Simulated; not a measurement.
The input, for the program:

```yaml
crystal:
  periodic: [false, false, false]
  atoms:
    - {symbol: Ga, position_ang: [0.000000, 0.000000, 0.000000]}
    - {symbol: Na, position_ang: [0.000000, 0.000000, 3.394200]}
basis:
  gaussian: {orbitals: "6-31G*"}
total_charge: 1
magnetization: {spin_polarized: true, initial_magnetization: 1}
hamiltonian: {xc: {name: PBE0}}
correlation: {method: ccsd_t, electrons: outside_noble_gas}
accuracy: high
scf: {lower_state_search: light}
```

```sh
$ dft run in.yaml --threads 1 --pin off --events-out ev --progress --plain --max-ram 2393MiB
```

(1) Roughly how long does this take on 1 thread of Arm Neoverse V2, shared host, and how much host memory?

```
852 factors; integrals over basis functions are off by at most 3.9e-9 eV
mean field evaluation 1: about -56770.4301 eV, gradient 5.7e0 eV
mean field evaluation 2: about -56770.4365 eV, gradient 5.7e0 eV
mean field evaluation 4: about -56770.8427 eV, gradient 1.0e0 eV
mean field evaluation 8: about -56770.8490 eV, gradient 6.9e-3 eV
mean field evaluation 16: about -56770.8490 eV, gradient 3.9e-6 eV
mean field -56770.84899190 eV, -2086.2902197888 hartree, gradient 4.3e-8 eV, S^2 0.753703; 2 other end points of the search recorded, 0 dependent functions left out
19 core orbitals not correlated: weight in the atoms' cores, before any rotation towards them, 0.999 or more for the frozen orbitals, at most 0.000 for the correlated occupied ones
reference -56725.52086493 eV, -2084.6244418473 hartree; 2, 1 occupied and 33, 34 virtual orbitals, 852 factors
second order -0.79764215 eV of doubles, -0.05850870 eV of singles
cycle   1  -1.09473413 eV  change   -2.4e-1 eV  update   5.5e-2
cycle   2  -1.22123298 eV  change   -1.3e-1 eV  update   2.5e-2
cycle   3  -1.22758970 eV  change   -6.4e-3 eV  update   6.4e-3
cycle   4  -1.22908263 eV  change   -1.5e-3 eV  update   1.8e-3
cycle   5  -1.22887197 eV  change    2.1e-4 eV  update   7.5e-4
cycle   6  -1.22842877 eV  change    4.4e-4 eV  update   2.7e-4
cycle   7  -1.22852685 eV  change   -9.8e-5 eV  update   8.0e-5
cycle   8  -1.22853973 eV  change   -1.3e-5 eV  update   3.0e-5
cycle   9  -1.22851082 eV  change    2.9e-5 eV  update   1.1e-5
cycle  10  -1.22852097 eV  change   -1.0e-5 eV  update   3.5e-6
cycle  11  -1.22852078 eV  change    1.9e-7 eV  update   1.0e-6
cycle  12  -1.22852086 eV  change   -7.6e-8 eV  update   4.0e-7
cycle  13  -1.22852057 eV  change    2.9e-7 eV  update   1.3e-7
cycle  14  -1.22852066 eV  change   -9.5e-8 eV  update   4.0e-8
cycle  15  -1.22852066 eV  change    1.1e-9 eV  update   1.8e-8
cycle  16  -1.22852062 eV  change    3.7e-8 eV  update   4.2e-8
cycle  17  -1.22852061 eV  change    1.3e-8 eV  update   1.4e-8
cycle  18  -1.22852061 eV  change   5.8e-10 eV  update   3.6e-9
cycle  19  -1.22852061 eV  change  -3.4e-10 eV  update   1.2e-9
cycle  20  -1.22852061 eV  change  -1.4e-10 eV  update  3.9e-10
cycle  21  -1.22852061 eV  change   2.8e-11 eV  update  1.1e-10
perturbative correction -0.01462109 eV, -0.0005373152 hartree
Total energy: -56726.76400663 eV, -2084.6701264622 hartree
```

Results:

(1) 6.5 s wall and 0.21 GiB.
